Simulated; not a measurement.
Program: an electronic-structure code.

The input (input.yaml):

```yaml
crystal:
  periodic: [false, false, false]
  atoms:
    - { symbol: Li, position_ang: [-0.149153, 3.292934, 0.281397] }
    - { symbol: C, position_ang: [-0.40681, -1.474135, -0.383446] }
    - { symbol: O, position_ang: [0.555963, -1.818798, 0.102048] }
total_charge: -1
basis:
  gaussian: { orbitals: def2-SVP }
hamiltonian:
  xc: pbe0
  dispersion: d4
md:
  timestep: 12.0
  n_steps: 25
  ensemble: nve
  temperature: 500.0
  initial_velocities: maxwell_boltzmann
  seed: 820597
  temperature_schedule: [{ n_steps: 10, end_temperature: 100.0 }]
scf:
  lower_state_search: "off"
```

Run as:

```bash
$ dft run input.yaml --threads 1 --pin off --max-ram 2048MiB --backend cpu --events-out ev --progress --plain --runs-dir out
```

**Question.** Does this input run?

**Answer.** The program refused the input.

```
Error: invalid value for `md.temperature_schedule`: only applies to ensemble: nvt_langevin, nvt_nose_hoover or npt_langevin, whose set-point it moves — drop it or switch ensemble
```

Cost: the PBE0-D4/def2-SVP dynamics run behind this (3 atoms in its input) lasted 0.02 s of wall time on one thread of Arm Neoverse V2. The host was shared, and the program was a development build.
